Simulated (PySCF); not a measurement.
Ranking problems on computed properties.

All species are isolated and taken at one optimised geometry, non-relativistic unless stated; the electronic structure was computed with PySCF and density fitting.

The conformers computed, where there is a choice (atom-mapped SMILES and torsion angles):
- `[CH3:1][C:2]#[C:3][C@@H:4]([CH2:5][CH3:6])[Si@H:7]([CH3:8])[PH2:9]`: C3–C4–C5–C6 -61°, C3–C4–Si7–C8 56°, H–P9–Si7–C4 150°, H–P9–Si7–C4 57°
- `[CH3:1][C:2]1=[CH:3][P:4]1[CH2:5][Si:6]([CH3:7])([CH3:8])[CH3:9]`: C3–P4–C5–Si6 89°, P4–C5–Si6–C7 54°
- `[CH:1]#[C:2][P@@:3]([CH3:4])(=[N:5][SiH3:6])[C:7]([F:8])([F:9])[F:10]`: C2–P3–C7–F8 51°
- `[CH3:1][O:2][Si@H:3]([OH:4])[n:5]1[cH:6][cH:7][cH:8][n:9]1`: C1–O2–Si3–O4 -60°, O2–Si3–N5–C6 -42°, H–O4–Si3–O2 -140°
- `[CH3:1][O:2][C:3](=[O:4])/[CH:5]=[CH:6]/[C:7]([F:8])([F:9])[F:10]`: C1–O2–C3–O4 0°, O2–C3–C5–C6 180°, C5–C6–C7–F8 -121°
- `[F:1][C:2]([F:3])([F:4])[c:5]1[cH:6][c:7]2[s:8][cH:9][c:10]([Cl:11])[c:12]2[o:13]1`: F1–C2–C5–C6 -120°
- `[CH:1]#[C:2][C:3](=[CH2:4])[SiH+:5][CH2:6][CH3:7]`: C2–C3–Si5–C6 -3°, C3–Si5–C6–C7 -118°
- `[CH2:1]=[N:2][c:3]1[cH:4][cH:5][cH:6][c:7]([NH2+:8])[cH:9]1`: C1–N2–C3–C4 -99°, H–N8–C7–C6 180°, H–N8–C7–C6 2°

(1) Rank by HOMO energy, lowest first (PBE0/pcSseg-1 at GFN2-xTB geometries).
A. `C#C[P@@](C)(=N[SiH3])C(F)(F)F`
B. `CC#C[C@@H](CC)[Si@H](C)P`
C. `O=C1C=CC(=O)c2ccccc21`
D. `CC1=CP1C[Si](C)(C)C`

(2) Rank by HOMO–LUMO gap, highest first (PBE0/pcSseg-1 at GFN2-xTB geometries).
A. `CC[SiH+]C(=C)C#C`
B. `FC(F)(F)c1cc2scc(Cl)c2o1`
C. `CO[Si@H](O)N1C=CC=N1`
D. `[SiH3]N=[P@@](C#C)(C)C(F)(F)F`
E. `COC(=O)/C=C/C(F)(F)F`

(3) Rank by smallest rotational constant, highest first (GFN2-xTB).
A. `COC(=O)/C=C/C(F)(F)F`
B. `C1(=O)c2c(C(=O)C=C1)cccc2`
C. `CO[Si@H](O)N1C=CC=N1`
D. `C=Nc1cccc([NH2+])c1` [radical]
E. `FC(F)(F)C1=CC2=C(O1)C(Cl)=CS2`
F. `C=C([SiH+]CC)C#C`

(4) Rank by dipole moment, highest first (PBE0/pcSseg-1 at GFN2-xTB geometries).
A. `N([SiH3])=[P@@](C)(C(F)(F)F)C#C`
B. `COC(=O)/C=C/C(F)(F)F`
C. `Cc1c(C#N)nnn1C`
D. `O=C1C=CC(=O)c2ccccc21`
E. `CO[Si@H](O)N1C=CC=N1`

Results:

(1) C (-7.86 eV), A (-7.39 eV), B (-6.94 eV), D (-6.29 eV).

(2) C (7.51 eV), E (6.51 eV), D (6.37 eV), B (5.45 eV), A (3.53 eV).

(3) F (1.000 GHz), D (0.900 GHz), C (0.751 GHz), B (0.605 GHz), A (0.505 GHz), E (0.292 GHz).

(4) C (7.58 D), A (4.00 D), B (3.04 D), E (1.70 D), D (1.40 D).

Timing: 10 timed runs behind this (inputs of 15 to 24 atoms) needed 32 s to 3.5 min of wall time each (median 76 s), on one thread of various AMD EPYC, Arm Neoverse and Intel Xeon processors (where recorded). Some hosts were shared, so the times are rough.
